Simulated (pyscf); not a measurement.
# Routes from Cl–SiH₂–SeH + hydrogen (H₂)

The steps listed each break two bonds and form two. Each was searched with GFN2-xTB (tblite) first. PySCF, gas phase, ωB97X-D3(BJ)/def2-SVP geometries. Energies: ωB97M-D3(BJ)/def2-TZVP, kcal/mol, from the separated reactants, singlet surface; ΔG‡ with ideal gas, 1 atm, RRHO with modes under 100 cm⁻¹ raised to 100, one conformer, R ln 2 for chiral ones without a mode under 150 cm⁻¹.

```
products                               type   ΔE‡     ΔE  ΔG‡ 298 K  ΔG‡ 900 K  ν‡ (cm⁻¹)
--------------  ---------------------------  ----  -----  ---------  ---------  ---------
H₂Se + H₃Si–Cl         four-centre exchange  51.9   +9.4       61.3       79.7       985i
H₃Si–SeH + HCl         four-centre exchange  52.4  +18.5       61.5       79.4       881i
```

Plain bond fissions and candidates not yet searched are not listed, and one of them may be faster. Each barrier is that of the saddle found; lower ones may exist. Elements up to Kr have no core potential and no relativistic terms here.
